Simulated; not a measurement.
in.yaml

```yaml
crystal:
  periodic: [false, false, false]
  atoms:
    - {symbol: Cl, position_ang: [0.300000, 0.000000, 2.138600]}
    - {symbol: Ga, position_ang: [0.000000, 0.000000, 2.088600]}
basis:
  gaussian: {orbitals: 6-31G, point_charges: [{charge: -1.00, position_ang: [3.335, 0.076, -0.917]}]}
total_charge: 1
magnetization: {spin_polarized: false, initial_magnetization: 1}
hamiltonian: {pseudopotentials: {relativity: none}}
correlation: {method: ccsd_t, electrons: all}
scf: {lower_state_search: off}
```

```sh
$ dft run in.yaml --threads 1 --pin off --events-out ev --progress --plain --max-ram 2393MiB
```

**Question.** What does the program do with this input?

**Answer.** Converged. The input was made wrong on purpose (atoms on top of each other), so the run isn't a sound calculation of what was asked.
```
these checks for a lower state are left out or cut short: stability, starts, cluster_reference, orbital_swaps, neighbouring_geometries, increment
422 factors; integrals over basis functions are off by at most 3.5e-5 eV
mean field evaluation 1: about -60506.1753 eV, gradient 9.3e1 eV
mean field evaluation 2: about -60509.6098 eV, gradient 9.4e1 eV
mean field evaluation 4: about -60513.2925 eV, gradient 8.8e-1 eV
mean field evaluation 8: about -60513.2992 eV, gradient 5.3e-2 eV
a density is far from that of the atoms, so the factors are made again for it
489 factors; integrals over basis functions are off by at most 2.4e-5 eV
mean field evaluation 16: about -60509.8030 eV, gradient 2.8e0 eV
mean field evaluation 32: about -60513.3002 eV, gradient 5.3e-2 eV
mean field -60513.30023392 eV, -2223.8227662083 hartree, gradient 3.6e-6 eV, S^2 0.750000; 1 other end points of the search recorded, 0 dependent functions left out
reference -60513.30023392 eV, -2223.8227662083 hartree; 24, 23 occupied and 18, 19 virtual orbitals, 489 factors
second order -2.70363552 eV of doubles, -0.02411073 eV of singles
cycle   1  -2.88209593 eV  change   -1.5e-1 eV  update   3.5e-2
cycle   2  -2.96869254 eV  change   -8.7e-2 eV  update   1.6e-2
cycle   3  -2.96856979 eV  change    1.2e-4 eV  update   5.9e-3
cycle   4  -2.96857074 eV  change   -9.5e-7 eV  update   2.2e-3
cycle   5  -2.96934850 eV  change   -7.8e-4 eV  update   9.2e-4
cycle   6  -2.96932153 eV  change    2.7e-5 eV  update   2.5e-4
cycle   7  -2.96934952 eV  change   -2.8e-5 eV  update   7.4e-5
cycle   8  -2.96934983 eV  change   -3.1e-7 eV  update   3.6e-5
perturbative correction -0.03990654 eV, -0.0014665382 hartree
Total energy: -60516.30949028 eV, -2223.9333543400 hartree
Checks for a lower state left out: stability, starts, cluster_reference, orbital_swaps, neighbouring_geometries, increment
```

The CCSD(T)/6-31G run behind this (2 atoms in its input) took 5.5 s of wall time on one thread of Arm Neoverse V1. The host was shared with other jobs. The program was a development build.
